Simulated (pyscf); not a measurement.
HO–In [singlet] + hydrogen (H₂) → InH [singlet] + water (H₂O), a four-centre exchange (singlet surface; In–O, H–H broken, H–In, H–O formed). Structures and frequencies: ωB97X-D3(BJ)/def2-SVP in PySCF. Energies in kcal/mol from the separated reactants.

Small-basis levels: PySCF, no dispersion term, spherical d functions. AM1 to PM7: differences of heats of formation from MOPAC, which are fitted to 298 K values and so differ in kind from electronic energies by zero-point and thermal terms. GFN2-xTB: tblite. 

```csv
level,barrier,reaction energy
MP2/6-31G*+LANL2DZ,33.4,+32.2
SVWN5/6-31G*+LANL2DZ,12.3,+27.1
PBE/6-31G*+LANL2DZ,21.7,+28.7
GFN2-xTB,18.5,+26.8
PM3,(withheld),+32.1
PM6,47.6,+57.3
PM7,(withheld),+60.4
ωB97M-D3(BJ)/def2-TZVP,(withheld),+19.1
```

Q: What belongs in the gaps?

A: 
- PM3, barrier: 46.7
- PM7, barrier: 46.3
- ωB97M-D3(BJ)/def2-TZVP, barrier: 22.8

Against the last row the barrier runs from -10.6 (SVWN5/6-31G*+LANL2DZ) to +24.7 kcal/mol (PM6). At SVWN5/6-31G*+LANL2DZ, PBE/6-31G*+LANL2DZ, GFN2-xTB, PM6, PM7 this geometry lies under one side, so the entry may be no barrier of that level: it is a single point on another level's saddle. ωB97M-D3(BJ)/def2-TZVP has limits of its own. On the product side the descent ends in a bound adduct, 10.1 kcal/mol under the separated species and 11.6 kcal/mol under the saddle at ωB97X-D3(BJ)/def2-TZVP. At the saddle there is also a short H–In contact that neither side keeps. One saddle was located; it need not be the lowest between these sides. In the def2 sets elements past Kr carry core potentials, without spin-orbit coupling.
